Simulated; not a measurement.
Input: A basis named .json is the Basis Set Exchange file of that set.

Input:
```yaml
crystal:
  periodic: [false, false, false]
  atoms:
    - {symbol: O, position_ang: [-1.05297413, -0.43952894, -0.11430900]}
    - {symbol: C, position_ang: [-0.11857439, 0.41430461, -0.04480592]}
    - {symbol: O, position_ang: [1.11882114, 0.20945632, 0.13919073]}
    - {symbol: H, position_ang: [-0.82585003, -1.38653763, -0.01792145]}
    - {symbol: H, position_ang: [-0.41632733, 1.45466772, -0.15731837]}
    - {symbol: H, position_ang: [1.42684761, -0.71337678, 0.24502150]}
basis:
  gaussian:
    orbitals: cc-pwCVTZ.json
total_charge: 1
magnetization: {spin_polarized: false}
correlation: {method: ccsd_t, frozen_orbitals: {C: 0, H: 0, O: 0}}
```

Q: Predict the final energy.

A: -189.95946 Eh (CCSD(T,full)/cc-pwCVTZ). The run takes about 24 core-seconds (a rough figure).
